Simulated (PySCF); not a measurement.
**Static response to an electric field**

C₃H₈S.
Cartesian coordinates in Å at the GFN2-xTB level; atoms count from 1:
```
atom  x, y, z in Å
C1     0.595    1.143   -0.338
C2     0.130   -0.006    0.540
C3    -1.185   -0.603    0.066
S4     1.426   -1.308    0.629
H5    -0.133    1.952   -0.307
H6     0.703    0.815   -1.371
H7     1.553    1.525    0.006
H8     0.040    0.325    1.577
H9    -1.097   -0.953   -0.961
H10   -1.473   -1.443    0.694
H11   -1.970    0.149    0.110
H12    1.415   -1.597   -0.671
```

Level: B3LYP/def2-SVPD (PySCF), static field, nuclei fixed, core orbitals frozen in the response. The polarisability tensor in these axes (au):

```
x   64.44 -3.79  1.07
y   -3.79 63.74 -2.63
z    1.07 -2.63 53.86
```

Question: Diagonalise the tensor; give its mean and Δα, where Δα² is half the sum of the squared differences of the eigenvalues.

Answer: Principal values 53.20, 60.48 and 68.36 au; mean 60.68 au = 8.99 Å³ = 10.00 × 10⁻⁴⁰ C²·m²/J; Δα = 13.13 au (22 % of the mean).

Question: What is the dipole moment, and where does it point?

Answer: (-1.22, 1.07, -0.73) D, 1.78 D in size, pointing from the negative to the positive side. Measured along this direction, the outermost atoms are S4 at the negative end and H5 and H11 at the positive end.

Question: Rayleigh depolarisation ratio (linearly polarised light, static tensor)?

Answer: ρ = 3Δα²/(45ᾱ² + 4Δα²) = 517.1/(165700 + 689.5) = 0.00311.

Question: Form Σ f/ω² (atomic units) for the 8 lowest TDDFT singlets, given as eV and f, and set it beside the mean polarisability, which is this sum over all singlets: 5.36, 0.0092; 5.99, 0.0396; 6.45, 0.0107; 6.81, 0.0000; 7.11, 0.0002; 7.76, 0.0796; 7.78, 0.0549; 7.82, 0.0277.

Answer: They add up to 3.23 au, 5.3 % of the 60.68 au; the largest single term is 0.98 au, from the state at 7.76 eV. Terms in order: 0.24, 0.82, 0.19, 0.00, 0.00, 0.98, 0.67, 0.34 au. Higher excitations give the rest. The strengths listed sum to 0.222.

Question: Traceless (Buckingham) quadrupole moment about the centre of nuclear charge: eigenvalues?

Answer: -3.24, -1.60, 4.84 D·Å. The values depend on the origin, since the dipole doesn't vanish. The electronic extent ⟨r²⟩ about the same centre is 443 bohr², a root-mean-square distance of 1.72 Å for the 42 electrons.

Isolated species at its GFN2-xTB geometry (one conformer only).

Timing: the TDDFT B3LYP/def2-SVPD run behind this (12 atoms in its input) took 12 s of wall time on one thread (processor not recorded).
